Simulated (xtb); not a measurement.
xtb input:

```bash
xtb mol.xyz --gfn 2 --ohess tight --chrg 0 --uhf 0
```
mol.xyz:
```
14

C      0.73939396     1.82424707    -0.00623791
C      0.67839478     0.32432500     0.01247412
C     -0.71360291    -0.25864026     0.00516402
C     -0.67258337    -1.83089238     0.02509242
H      1.70679551     2.25322367     0.02465356
H     -1.68256366    -2.21796327     0.02140354
H      0.21321349     2.23387467     0.85544143
H      0.22580605     2.19100501    -0.90653399
H     -0.14878970    -2.20570751     0.86007224
H     -0.20180259    -2.20769808    -0.92290591
H      1.26400270    -0.03671050    -0.87117190
H      1.23147717    -0.11113417     0.88404290
H     -1.22996639     0.04103573    -0.89732210
H     -1.20953678     0.03801110     0.86578357
```

Which total energy does the run end on?

-13.66513 Eh (GFN2-xTB).
